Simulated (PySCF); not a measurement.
**Dipole moment and polarisability of penta-2,4-diynenitrile**

Compound: penta-2,4-diynenitrile, C5HN.
Geometry (GFN2-xTB, Å), atoms numbered from 1 in this order:
```
atom  x, y, z in Å
C1    -2.526    0.391    0.141
C2    -1.333    0.207    0.133
C3     0.001    0.001    0.124
C4     1.203   -0.184    0.117
C5     2.542   -0.392    0.108
N6     3.679   -0.571    0.102
H7    -3.562    0.553    0.148
```

Level: CAM-B3LYP/def2-SVPD (PySCF), static field, nuclei fixed, core orbitals frozen in the response. The polarisability tensor in these axes (au):

```
x   141.22 -16.44  -0.66
y   -16.44  37.58   0.10
z    -0.66   0.10  35.03
```

**Question.** What are the eigenvalues, a third of the trace, and Δα (Δα² = ½Σ(αi − αj)² over the three pairs)?

**Answer.** Principal values 35.03, 35.03 and 143.77 au; mean 71.28 au = 10.56 Å³ = 11.75 × 10⁻⁴⁰ C²·m²/J; Δα = 108.74 au (153 % of the mean).

**Question.** What is the dipole moment, and where does it point?

**Answer.** (-4.61, 0.72, 0.03) D, 4.67 D in size, pointing from the negative to the positive side. Measured along this direction, the outermost atoms are N6 at the negative end and H7 at the positive end.

**Question.** Estimate the molar refractivity from the static electronic polarisability.

**Answer.** Lorentz–Lorenz: R = (4π/3)N_A α = 2.5225 cm³/(mol·Å³) × 10.56 Å³ = 26.6 cm³/mol, in the limit of long wavelengths.

**Question.** Form Σ f/ω² (atomic units) for the 8 lowest TDDFT singlets, given as eV and f, and set it beside the mean polarisability, which is this sum over all singlets: 4.02, 0.0000; 4.20, 0.0000; 4.20, 0.0000; 6.32, 0.0000; 6.60, 0.0000; 6.60, 0.0000; 7.31, 2.8000; 7.64, 0.0014.

**Answer.** They add up to 38.80 au, 54.4 % of the 71.28 au; the largest single term is 38.78 au, from the state at 7.31 eV. Terms in order: 0.00, 0.00, 0.00, 0.00, 0.00, 0.00, 38.78, 0.02 au. Higher excitations give the rest. The strengths listed sum to 2.801.

**Question.** Orientational against electronic polarisability at 400 K (dilute gas, rigid molecules)?

**Answer.** In Gaussian units μ²/3kT = 131.39 Å³ against 10.56 Å³, a ratio of 12.44; the Debye molar polarisation (4π/3)N_A(α + μ²/3kT) is 358.1 cm³/mol, leaving out the vibrational part.

**Question.** Find the Langevin capture rate constant for NO+ (29.998 u) meeting this molecule (75.011 u), k = 2.342 × 10⁻⁹ cm³/s × √(α in Å³ / reduced mass in u).

**Answer.** The reduced mass is 21.43 u, so k = 1.64 × 10⁻⁹ cm³/s. The formula leaves out the permanent dipole, which adds to the capture rate.

**Question.** What are the principal values of the traceless quadrupole moment, Θ = ½Σq(3rr − r²1), about the centre of nuclear charge?

**Answer.** -0.30, 0.15, 0.15 D·Å. The values depend on the origin, since the dipole doesn't vanish. The electronic extent ⟨r²⟩ about the same centre is 776 bohr², a root-mean-square distance of 2.39 Å for the 38 electrons.

Geometry: GFN2-xTB; no solvent, vibrations or thermal averaging.

The run behind these numbers computed excited states as well. Time: 13 s of wall time. Hardware: x86-64 server, one thread (shared host).
